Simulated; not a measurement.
Compare A (`C=C1CC1F`) with its isomer B (`CCC#CF`).

Isolated molecules relaxed with PBE0-D4/def2-TZVP; ΔE leaves out vibrations. CBS: MP2 limit from def2 TZ/QZ plus the TZ coupled-cluster correction, frozen cores. DFT in def2-TZVPP. B3LYP here is the variant with VWN-RPA as its local correlation; programs differ in this.

Problem. Which isomer does CCSD(T)/CBS put lower? Give the gap. (An estimate is asked.)

Solution. The calculation gave: A, by 29.2 kJ/mol.

Problem. Give E(B) − E(A) in kJ/mol with B2PLYP, CCSD(T)/def2-SVP, PBE0-D4, LDA (SPW92), MP2/def2-TZVPP, B3LYP, B3LYP-D4. (Estimate.)

Solution. The calculation gave: B2PLYP 26.0, CCSD(T)/def2-SVP 24.9, PBE0-D4 46.7, LDA (SPW92) 53.9, MP2/def2-TZVPP 22.7, B3LYP 31.4, B3LYP-D4 33.4. None reverses the order clearly.

Problem. Does the order hold for the free energy at 298.15 K (harmonic terms from PBE0-D4)? (An estimate is asked.)

Solution. Computed: Yes: G(B) − G(A) = +27.4 kJ/mol.

Largest T1 diagnostic: 0.011.

At CCSD(T), def2-SVP lies −4.3 kJ/mol from the extrapolated value and def2-TZVPP −0.8 kJ/mol. From BLYP to BHLYP (50 % exact exchange), in def2-TZVPP and without D4, E(B) − E(A) moves by +5.1 kJ/mol.

Wall times of runs on species here (10 atoms): PBE0-D4/def2-TZVPP single point (2 runs), 3.8 s each; PBE0-D4/def2-TZVP vibrational analysis (2 runs), 3.1 to 4.7 min each. They ran on 2 threads of Arm Neoverse V1 or Intel Xeon Platinum 8259CL. The hosts were shared, and the program was a development build.
